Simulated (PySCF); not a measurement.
Compound: C5H11N.
Numbering: `[CH3:1]/[CH:2]=[CH:3]/[CH2:4][NH:5][CH3:6]` (hydrogens: H7, H8, H9 on C1; H10 on C2; H11 on C3; H12, H13 on C4; H14 on N5; H15, H16, H17 on C6)

The same species was optimised twice, with GFN2-xTB and with PBE0-D3(BJ)/def2-SVP (PySCF), and the same property calculations (PySCF, gas phase) were run on both structures.

```tsv
coordinate	GFN2-xTB	PBE0-D3(BJ)/def2-SVP	change
C2=C3 (Å)	1.323	1.337	+0.014
N5–C6 (Å)	1.449	1.442	-0.007
C4–N5 (Å)	1.457	1.451	-0.006
C3–C4 (Å)	1.503	1.503	0.000
C1–C2 (Å)	1.493	1.492	-0.001
C3–C4–N5 (°)	114.7	115.7	+1.0
C4–N5–C6 (°)	114.8	115.6	+0.8
C1–C2–C3 (°)	125.0	125.6	+0.6
C2–C3–C4 (°)	124.2	124.5	+0.3
C2–C3–C4–N5 (°)	112	117	+5
C3–C4–N5–C6 (°)	68	69	+1
```

Rotational constants: A = 9392, B = 1509, C = 1409 MHz (GFN2-xTB) against A = 9715, B = 1467, C = 1373 MHz (PBE0-D3(BJ)/def2-SVP). Point groups within 0.08 Å: C1 and C1.

On the GFN2-xTB structure: HOMO (eV) -6.13 [PBE0/pcSseg-1]; LUMO (eV) 0.54 [PBE0/pcSseg-1]; dipole (D) 1.24 [PBE0/pcSseg-1]; GIAO shielding of C1 (ppm) 164.8 [PBE0/pcSseg-1]; GIAO shielding of C2 (ppm) 52.1 [PBE0/pcSseg-1]; GIAO shielding of C3 (ppm) 50.4 [PBE0/pcSseg-1]; GIAO shielding of C4 (ppm) 128.5 [PBE0/pcSseg-1]; GIAO shielding of N5 (ppm) 215.4 [PBE0/pcSseg-1]; GIAO shielding of C6 (ppm) 149.6 [PBE0/pcSseg-1].

What do these properties become on the PBE0-D3(BJ)/def2-SVP structure?

```tsv
property	level	on GFN2-xTB	on PBE0-D3(BJ)/def2-SVP	change
HOMO (eV)	PBE0/pcSseg-1	-6.13	-6.17	-0.04
LUMO (eV)	PBE0/pcSseg-1	0.54	0.46	-0.08
dipole (D)	PBE0/pcSseg-1	1.24	1.17	-0.07
energy, GFN2-xTB geometry as zero (kcal/mol)	PBE0/pcSseg-1	0.0	-0.5	-0.5
GIAO shielding of C1 (ppm)	PBE0/pcSseg-1	164.8	163.2	-1.6
GIAO shielding of C2 (ppm)	PBE0/pcSseg-1	52.1	49.4	-2.7
GIAO shielding of C3 (ppm)	PBE0/pcSseg-1	50.4	48.2	-2.2
GIAO shielding of C4 (ppm)	PBE0/pcSseg-1	128.5	128.4	-0.1
GIAO shielding of N5 (ppm)	PBE0/pcSseg-1	215.4	219.3	+3.9
GIAO shielding of C6 (ppm)	PBE0/pcSseg-1	149.6	148.7	-0.9
```

The heavy atoms differ by 0.040 Å rms after alignment. Among bonds between heavy atoms C2=C3 changes most (+0.014 Å). Changes are differences of the printed values. Neither structure is proved a minimum here.

The values belong to the conformer `[CH3:1]/[CH:2]=[CH:3]/[CH2:4][NH:5][CH3:6]`: C2–C3–C4–N5 117°, C3–C4–N5–C6 69°.

Wall time of the runs with 17 atoms in the input: PBE0/pcSseg-1 NMR shielding (2 runs), 15 to 24 s each; PBE0-D3(BJ)/def2-SVP geometry optimisation, 36 s. They ran on one thread (processor not recorded). This isn't a like-for-like benchmark.
